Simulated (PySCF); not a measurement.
# OF (SMILES [O]F): U-r2SCAN/aug-cc-pVTZ

What is the vertical electron affinity of OF at U-r2SCAN/aug-cc-pVTZ? Input form: a Python script.

The results are computed with PySCF 2.14.0.

1 further run of the same task is left out (set aside as unsound or not needed). Runs told in other sessions of the task aren't counted.

## (1) The system as given

OF has 2 atoms, charge 0, and is taken as a doublet. As SMILES, `[O]F`. The coordinates come from a GFN2-xTB relaxation.

Bond lengths: O1–F2 1.298 Å.

## (2) The energy at U-r2SCAN/aug-cc-pVTZ

The input, job.py:

```python
from pyscf import gto, dft

system = gto.M(
    atom='''
O      0.000000     0.000000     0.000000
F      0.000000     0.000000     2.453715
''',
    max_memory=1860,
    spin=1,
    basis='aug-cc-pvtz',
    unit='bohr',
    verbose=3,
)

ks = dft.UKS(system)
ks.xc = 'r2scan'
ks.conv_tol = 1e-10
ks.grids.level = 5
ks.kernel()
if not ks.converged:
    ks = ks.newton().run(ks.mo_coeff, ks.mo_occ)

etot = ks.e_tot
print(f'total energy: {etot:.8f} hartree')
```

The run is started by

```sh
$ OMP_NUM_THREADS=1 python job.py
```

Standard output:

```text
converged SCF energy = -174.871419023884  <S^2> = 0.75410777  2S+1 = 2.0041036
total energy: -174.87141902 hartree
```

Wall time 13 s (1 thread of Intel Xeon 6975P-C (Granite Rapids), shared host); peak memory 0.48 GiB.

## (3) The singlet anion at the same level

The input, calc.py:

```python
from pyscf import gto, dft

mol = gto.M(
    atom='O 0.000000 0.000000 0.000000; F 0.000000 0.000000 1.298450',
    spin=0,
    basis='aug-cc-pvtz',
    verbose=3,
    max_memory=1860,
    charge=-1,
)

myscf = dft.RKS(mol, xc='r2scan')
myscf.conv_tol = 1e-10
myscf.grids.level = 5
myscf.kernel()
if not myscf.converged:
    myscf = myscf.newton().run(myscf.mo_coeff, myscf.mo_occ)

etot = myscf.e_tot
print(f'total energy: {etot:.8f} hartree')
```

The run is started by

```sh
$ OMP_NUM_THREADS=1 python calc.py
```

Standard output:

```text
converged SCF energy = -174.921041832007
total energy: -174.92104183 hartree
```

Wall time 7.2 s (1 thread of Intel Xeon 6975P-C (Granite Rapids), shared host); peak memory 0.48 GiB.

## (4) Outcome

At U-r2SCAN/aug-cc-pVTZ:

| quantity | value |
| --- | --- |
| doublet OF: total energy | -174.87142 Eh |
| doublet OF: dipole moment | 0.22 D |
| doublet OF: HOMO energy (highest over α and β) | -7.25 eV |
| doublet OF: LUMO energy (lowest over α and β) | -5.58 eV |
| doublet OF: ⟨S²⟩ | 0.754 |
| singlet anion: total energy | -174.92104 Eh |
| singlet anion: HOMO energy | 2.75 eV |
| singlet anion: LUMO energy | 6.30 eV |
| singlet anion: HOMO–LUMO gap (to an unbound level, set by the basis) | 3.55 eV |
| vertical electron affinity (to the singlet anion) | 1.350 eV |

What this shows: At fixed nuclei the extra electron is bound by 1.35 eV (31 kcal/mol). The HOMO (singlet anion) lies at positive energy, 2.75 eV, from the functional's self-interaction, a short basis or an electron that isn't bound; only total energies against the neutral tell.
